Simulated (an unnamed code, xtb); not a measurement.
## C5H7Cl: 4 structures ranked

4 gas-phase structures of C5H7Cl, from a drawn sample of its isomers (lower ones may exist). Each was relaxed with GFN2-xTB:

A. `C=C/C(Cl)=C\C`, a singlet
B. `C=C/C=C(\C)Cl`, a singlet
C. `ClC1=CCCC1`, a singlet
D. `C=C/C=C/CCl`, a singlet

Task: Which do you expect lowest at r2SCAN-D4/def2-SVP, and how would the others follow?

Result: Calculated order at r2SCAN-D4/def2-SVP: C (0.0), B (13.1), A (15.3), D (17.8) kcal/mol.

Energies above the lowest of each column, in kcal/mol; the last columns are at B3LYP-D3(BJ)/def2-SVP geometries (a dash: not run or not comparable):

```
structure  GFN2-xTB  HF/STO-3G  r2SCAN-D4/def2-SVP  B3LYP-D3(BJ)/def2-SVP  CCSD(T)/def2-SVP + ΔMP2/def2-TZVPP
        C       0.0        0.0                 0.0                    0.0                                 0.0
        B      23.8       43.9                13.1                   10.9                                12.4
        A      25.7       45.3                15.3                   12.7                                14.3
        D      30.8       45.8                17.8                   14.5                                   –
```

Every level run on C puts it lowest or level with the lowest. Flexible structures stand in one conformer each, not always the lowest. Frequencies (GFN2-xTB) were run for A, B, C alone. ΔMP2 is the change of the MP2 energy from the smaller to the larger basis.

Over these structures GFN2-xTB departs from r2SCAN-D4/def2-SVP by 4.2 kcal/mol on average once a common shift is removed. The r2SCAN-D4/def2-SVP energy: about 1.9 s on a shared host (unnamed code).

Hardware for the timed run behind this: 2 threads of Intel Xeon at 2.7 GHz. The machine was shared with other jobs. The unnamed code was a development build.
